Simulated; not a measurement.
Input (BLYP/def2-TZVPD):

Input:
```yaml
crystal:
  periodic: [false, false, false]
  atoms:
    - {symbol: C, position_ang: [-0.13468339, -1.70254242, -0.01346726]}
    - {symbol: C, position_ang: [0.62070568, -0.59582440, -0.00184907]}
    - {symbol: C, position_ang: [0.02614069, 0.67530082, 0.00522470]}
    - {symbol: H, position_ang: [-1.21651456, -1.66781317, -0.01784364]}
    - {symbol: H, position_ang: [0.33619508, -2.67690930, -0.01882473]}
    - {symbol: H, position_ang: [1.70529948, -0.60535527, 0.00272993]}
    - {symbol: N, position_ang: [-0.43629138, 1.72086322, 0.01115740]}
    - {symbol: H, position_ang: [-0.84391818, 2.64243120, 0.01638639]}
basis:
  gaussian:
    orbitals: def2-TZVPD
hamiltonian:
  xc: {name: BLYP}
total_charge: 1
output: {forces: true}
```

End of the output:

```
integrals: 0.07 GiB planned
905 factors; their error is unknown
mean field: 0.69 GiB planned
mean field evaluation 1: about -4641.8366 eV, gradient 8.5e1 eV
mean field evaluation 2: about -4630.9697 eV, gradient 1.0e2 eV
mean field evaluation 4: about -4656.6767 eV, gradient 1.9e1 eV
mean field evaluation 8: about -4657.4248 eV, gradient 1.1e-1 eV
mean field evaluation 16: about -4657.3861 eV, gradient 7.6e-3 eV
mean field -4657.38606171 eV, -171.1557808781 hartree, gradient 2.1e-5 eV, S^2 0.000000; 0 other end points of the search recorded, 0 dependent functions left out
the calculation of the forces begins
reference -4657.38635761 eV, -171.1557917522 hartree; 14, 14 occupied and 170, 170 virtual orbitals, 905 factors
Total energy: -4657.38635761 eV, -171.1557917522 hartree
Atom 0 at    -0.134683    -1.702542    -0.013467 Å, force    -0.189090    -0.366006    -0.003582 eV/Å
Atom 1 at     0.620706    -0.595824    -0.001849 Å, force     0.127923     0.344445     0.003156 eV/Å
Atom 2 at     0.026141     0.675301     0.005225 Å, force     0.526099    -1.071940    -0.005859 eV/Å
Atom 3 at    -1.216515    -1.667813    -0.017844 Å, force    -0.216169    -0.014402    -0.001036 eV/Å
Atom 4 at     0.336195    -2.676909    -0.018825 Å, force     0.083738    -0.209278    -0.001225 eV/Å
Atom 5 at     1.705299    -0.605355     0.002730 Å, force     0.248125    -0.009872     0.000989 eV/Å
Atom 6 at    -0.436291     1.720863     0.011157 Å, force    -0.463583     1.066269     0.006085 eV/Å
Atom 7 at    -0.843918     2.642431     0.016386 Å, force    -0.117043     0.260785     0.001472 eV/Å
Dipole moment:    -0.133377     0.345058     0.002040 e Å
```
